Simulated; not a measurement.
in.yaml

```yaml
crystal:
  periodic: [false, false, false]
  atoms:
    - {symbol: Al, position_ang: [0.000000, 0.000000, 0.000000]}
    - {symbol: O, position_ang: [0.000000, 0.000000, 2.495000]}
basis:
  gaussian: {orbitals: 6-31G}
magnetization: {spin_polarized: false, initial_magnetization: 3}
correlation: {method: fic_mrcisd_q, electrons: outside_noble_gas, active_space: {window: {electrons: 5, orbitals: 5}, states: [{multiplicity: 4, irrep: T2g, weights: [1]}]}}
scf: {lower_state_search: light}
```

```sh
$ dft run in.yaml --threads 1 --pin off --events-out ev --progress --plain --max-ram 2393MiB
```

Problem. What does the program do with this input?

Solution. Stopped by an error. The input was made wrong on purpose (irrep not in the group), so the run isn't a sound calculation of what was asked.
```
382 factors; integrals over basis functions are off by at most 3.6e-8 eV
mean field evaluation 1: about -8613.1204 eV, gradient 1.3e1 eV
mean field evaluation 2: about -8613.1595 eV, gradient 1.4e1 eV
mean field evaluation 4: about -8614.8261 eV, gradient 4.1e0 eV
mean field evaluation 8: about -8615.5711 eV, gradient 1.9e0 eV
mean field evaluation 16: about -8615.6450 eV, gradient 1.9e-5 eV
mean field evaluation 32: about -8615.7086 eV, gradient 1.6e-1 eV
mean field evaluation 64: about -8615.7078 eV, gradient 1.9e-1 eV
mean field evaluation 96: about -8615.6768 eV, gradient 7.1e-1 eV
mean field evaluation 128: about -8615.7284 eV, gradient 8.2e-5 eV
mean field evaluation 160: about -8615.7087 eV, gradient 6.9e-6 eV
mean field evaluation 192: about -8614.0656 eV, gradient 9.2e0 eV
mean field evaluation 224: about -8615.7271 eV, gradient 1.8e-1 eV
mean field evaluation 256: about -8615.7087 eV, gradient 1.9e-6 eV
mean field evaluation 288: about -8615.3278 eV, gradient 3.2e0 eV
mean field evaluation 320: about -8615.4599 eV, gradient 4.2e0 eV
mean field evaluation 352: about -8615.6450 eV, gradient 1.5e-6 eV
mean field -8615.72844676 eV, -316.6221804679 hartree, gradient 4.4e-6 eV, S^2 3.750000; 17 other end points of the search recorded, 0 dependent functions left out
reference -8615.72844676 eV, -316.6221804679 hartree; 12, 9 occupied and 10, 13 virtual orbitals, 382 factors
Error: the irrep T2g is not accepted for these orbitals, which take A1, B1, B2, A2, or 1 to 4
```

Timing: the run behind this (2 atoms in its input) lasted 0.6 s of wall time on one thread of Arm Neoverse V2. The host was shared, and the program was a development build.
